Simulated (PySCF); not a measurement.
Constitutional and geometric isomers with formula C4H6. Gas-phase values, no solvent. Strings in code marks are SMILES.

The T1 excitation (TDA) from two functionals at the same geometries (CAM-B3LYP-D3(BJ)/def2-TZVP), both in PySCF: PBE-D3(BJ)/def2-TZVP and CAM-B3LYP-D3(BJ)/def2-TZVP. Excitations are Tamm–Dancoff values on a coarser integration grid. The basis has no diffuse functions, so Rydberg states are missing or too high.

```json
[
 {"species": "`C#CCC`", "PBE-D3(BJ)/def2-TZVP (eV)": "5.54", "CAM-B3LYP-D3(BJ)/def2-TZVP (eV)": "5.56"},
 {"species": "`C1[C@H]2[C@@H]1C2`", "PBE-D3(BJ)/def2-TZVP (eV)": "6.59", "CAM-B3LYP-D3(BJ)/def2-TZVP (eV)": "6.83"},
 {"species": "`C=C1CC1`", "PBE-D3(BJ)/def2-TZVP (eV)": "4.47", "CAM-B3LYP-D3(BJ)/def2-TZVP (eV)": "4.43"}
]
```

Over these rows, drawn at random from the members with no instability flagged (it was tested for open shells, ions and some series alone), PBE minus CAM-B3LYP-D3(BJ): mean -0.07 eV, from -0.23 eV to +0.04 eV.
